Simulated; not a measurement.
Diamond-structure Si, treated with RPBE (plane waves, PAW).

Run with plane-wave cutoff 500 eV, 6×8×1 k mesh (along the axes of the cell as run), gaussian smearing 0.02 eV, scalar-relativistic PAW data made under PBE.

Task: Estimate the surface energy of the (110) face that the calculation returns.

Result: 
- surface energy of the (110) face: 1.65 J/m²

Note: the PAW data were made under another functional than the one run.

The slab of 16 atoms is relaxed and unreconstructed.

Computed values are for the static lattice.

The program is a code for electronic structure.
